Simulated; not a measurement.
Basis-set extrapolation for C₃H₇N, SMILES `C=CCN` (PBE0-D4/def2-TZVP geometry, frozen core, the Gaussian-basis code of the program). Multiplicity 1, RHF reference.

|  | def2-TZVPP | def2-QZVPP |
| --- | --- | --- |
| HF | -172.163690 | -172.172078 |
| MP2 correlation | -0.715949 | -0.762984 |
| CCSD(T) correlation | -0.784704 | not run |

Energies in hartree. Use E(X) = E(∞) + A·exp(−7.88·√X) for Hartree–Fock and E(X) = E(∞) + B·X^(−2.97) for correlation, with X = 3 and 4, and add CCSD(T) minus MP2 of the smaller set to the MP2 limit.

Q: What is the CCSD(T) energy at the basis-set limit?

A: HF limit: -172.172078 + (-0.008388) × 0.13774 = -172.17323. MP2 limit: -0.762984 + (-0.047035) × 0.74074 = -0.79782. Higher-order term: -0.784704 − (-0.715949) = -0.06876. Total: -173.03981 hartree, 57.4 kcal/mol below CCSD(T)/def2-TZVPP.

Wall times of runs on this molecule (11 atoms): PBE0-D4/def2-TZVPP single point, 1.9 s; PBE0-D4/def2-TZVP vibrational analysis, 86 s. They ran on 2 threads (processor not recorded). The program was a development build.
